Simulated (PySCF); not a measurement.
Structure revision by computed shifts

A compound C₃H₄F₂O gives the data below (simulated from a calculation) and was assigned the structure `O=C(F)CCF`.

¹³C{¹H} NMR (computed): δ 169.1 (C, dd, J = 425.2, 25.2 Hz), 87.5 (CH, dd, J = 240.8, 77.8 Hz), 21.1 (CH3, dd, J = 21.2, 2.7 Hz).

¹H NMR (400 MHz, computed): δ 5.29 (dqd, J = 54.7, 7.7, 6.8 Hz, 1H), 1.75 (dd, J = 21.3, 7.7 Hz, 3H).

PySCF 2.14 calculation with geometry: GFN2-xTB, NMR shieldings at PBE0/pcSseg-1/GIAO and J: B3LYP/pcJ-1 (spin–dipole term only in couplings to heteroatoms); in vacuum, fast rotation and ring inversion assumed for equivalent nuclei, a single conformation, no relativistic terms.

Chemical shifts δ = σref − σ; ¹H (31.72 ppm) and ¹³C (186.93 ppm) vs TMS, all at this level.

Q: Compare with the shifts computed for the proposed structure, pairing carbons in order of shift.

A: Atoms are numbered as in `[O:1]=[C:2]([F:3])[CH2:4][CH2:5][F:6]` (H(Xn): hydrogen on atom n).

| atom | computed for proposal | given list | difference |
| --- | --- | --- | --- |
| C2 | 169.2 | 169.1 | +0.1 |
| C5 | 81.3 | 87.5 | -6.2 |
| C4 | 36.0 | 21.1 | +14.9 |

The rms difference is 9.3 ppm and the largest +14.9 ppm at C4 (sp3 CH2 α to a carbonyl). The carbon types in order of shift don't match either: C, CH2, CH2 for the proposal against C, CH, CH3 in the data. The proposal doesn't fit.

Q: Which isomer fits?

A: SMILES C[C@H](F)C(=O)F.

1. Carbon types of the structure: 1 × C, 1 × CH, 1 × CH3, which accounts for all hydrogens.
2. δC 169.1: carbonyl carbon.
3. δC 87.5: sp3 CH bonded to F, α to a carbonyl; pulled downfield by the heteroatom.
4. δC 21.1: methyl carbon; saturated and bonded to C and H only.
5. δH 5.29: hydrogen on an sp3 CH bonded to F, α to a carbonyl; its carbon carries F, which withdraws density.
6. The protons at 1.75 and 5.29 share a coupling of 7.7 Hz (vicinal).

This is the structure that produced the data.

Common functionals overestimate the size of one-bond C–F couplings by tens of Hz; these are unscaled. Multiplet labels drop couplings under 1 Hz and merge nearly equal ones. Unscaled 3J(H,H) at this level run about 10 % above measured values. Shifts are as computed. Against solution values, carbons near 30 ppm lie about +3 ppm off and those near 130 ppm about +5 ppm. Of 1211 compounds with measured shifts, 218 miss one by over three times the rms of a fit or turn the order of signals round; such compounds aren't used in these exercises. Only one conformer was computed, so three-bond couplings in flexible chains and rings are approximate.

Wall-clock times with 10 atoms in the input: PBE0/pcSseg-1 NMR shielding (2 runs), 6.9 to 9 s each; B3LYP/pcJ-1 indirect spin-spin coupling, 22 s. They ran on one thread of Arm Neoverse V1 or Arm Neoverse V2. The times give a sense of scale, and aren't a controlled comparison. The hosts were shared with other jobs.
